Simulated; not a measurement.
Compare A (`O/C=C(/F)Cl`) with its isomer B (`FC1(Cl)CO1`).

Gas-phase electronic energies from the program, PBE0-D4/def2-TZVP geometries. CCSD(T)/CBS adds triple-zeta CCSD(T) − MP2 to the extrapolated MP2 energy (def2 sets, frozen cores). Functionals use def2-TZVPP. Each species was taken in one conformer, which may not be the lowest.

Task: Which is lower in electronic energy at CCSD(T)/CBS, and by how much? (An estimate is asked.)

Result: Computed: A, by 7.5 kcal/mol.

Task: Give E(B) − E(A) in kcal/mol with MP2/def2-TZVPP, ωB97M-V, LDA (SPW92), CCSD(T)/def2-SVP, HF/def2-TZVPP, B2PLYP, CCSD/def2-TZVPP. (Best estimate.)

Result: the program gave: MP2/def2-TZVPP 5.2, ωB97M-V 6.1, LDA (SPW92) 7.3, CCSD(T)/def2-SVP 4.9, HF/def2-TZVPP 7.2, B2PLYP 7.8, CCSD/def2-TZVPP 6.3. None reverses the order clearly.

Task: Does the order hold for the free energy at 298.15 K (harmonic terms from PBE0-D4)? (Estimate.)

Result: Computed: Yes: G(B) − G(A) = +8.1 kcal/mol, for one conformer each.

Largest T1 diagnostic: 0.012.

From BLYP to BHLYP (50 % exact exchange), in def2-TZVPP and without D4, E(B) − E(A) moves by −2.1 kcal/mol. Leaving LDA and LC-ωPBE aside and taking each functional with its dispersion term where it has one, the values, not all of them listed here, spread over 6.5 kcal/mol, from ωB97X-V to BLYP-D4.

Wall times of runs on species here (7 atoms): BLYP-D4/def2-TZVPP single point (2 runs), 2.1 to 2.5 s each; CCSD(T)/def2-SVP single point (2 runs), 3.7 to 4.5 s each; wB97M-V/def2-TZVPP single point (2 runs), 12 to 13 s each; PBE0-D4/def2-TZVP vibrational analysis (2 runs), 2 to 2.1 min each. They ran on 2 threads of Arm Neoverse V1. The hosts were shared with other jobs. The program was a development build.
